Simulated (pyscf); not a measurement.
S=Mo(=S)(SH)–SH (SMILES [S]=[Mo](=[S])([SH])[SH]) + NH₃ (SMILES N) -> H₂N–Mo(=S)(=S)–SH (SMILES [NH2][Mo](=[S])(=[S])[SH]) + H₂S (SMILES S), a four-centre exchange (singlet surface; Mo–S, H–N broken, Mo–N, H–S formed). Structures and frequencies: ωB97X-D3(BJ)/def2-SVP in PySCF. Energies in eV from the separated reactants.

Small-basis levels: PySCF, no dispersion term, spherical d functions. AM1 to PM7: differences of heats of formation from MOPAC. GFN2-xTB: tblite. Cost: rough CPU time at the saddle relative to B3LYP/6-31G*+LANL2DZ, from one job on a shared machine.

```json
[
 {"level": "MP2/6-31G*+LANL2DZ", "barrier": "0.75", "reaction energy": "+0.30", "cost": "0.1"},
 {"level": "BP86/6-31G*+LANL2DZ", "barrier": "0.84", "reaction energy": "+0.24", "cost": "1"},
 {"level": "PBE/6-31G*+LANL2DZ", "barrier": "0.75", "reaction energy": "+0.25", "cost": "2"},
 {"level": "B3LYP/LANL2DZ", "barrier": "0.81", "reaction energy": "-0.04", "cost": "0.5"},
 {"level": "B3LYP/6-31G*+LANL2DZ", "barrier": "1.05", "reaction energy": "+0.20", "cost": "1"},
 {"level": "M06-2X/6-31G*+LANL2DZ", "barrier": "0.90", "reaction energy": "+0.25", "cost": "2"},
 {"level": "B3LYP/6-311+G**+LANL2DZ", "barrier": "1.18", "reaction energy": "+0.32", "cost": "1"},
 {"level": "PBE/def2-SVP", "barrier": "0.61", "reaction energy": "+0.17", "cost": "1"},
 {"level": "B3LYP/def2-SVP", "barrier": "0.91", "reaction energy": "+0.11", "cost": "0.9"},
 {"level": "GFN2-xTB", "barrier": "0.41", "reaction energy": "-0.15", "cost": "–"},
 {"level": "AM1", "barrier": "1.16", "reaction energy": "+0.94", "cost": "–"},
 {"level": "PM7", "barrier": "0.37", "reaction energy": "0.00", "cost": "–"},
 {"level": "ωB97M-D3(BJ)/def2-TZVP", "barrier": "0.96", "reaction energy": "+0.24", "cost": "–"}
]
```

Against the last row the barrier runs from -0.58 (PM7) to +0.22 eV (B3LYP/6-311+G**+LANL2DZ). ωB97M-D3(BJ)/def2-TZVP has limits of its own. On the reactant side the descent ends in an adduct with a Mo–N contact (not fully relaxed), 0.64 eV under the separated species and 1.52 eV under the saddle at ωB97X-D3(BJ)/def2-TZVP. What is counted as formed (Mo–N) is already present as a longer contact in the reactant adduct; forming that adduct is a step of its own. This is the saddle that the search found; another between the same sides may lie lower. Mo carries the def2 core potential in the def2 rows and that of LANL2DZ in the LANL2DZ rows, without spin-orbit coupling.
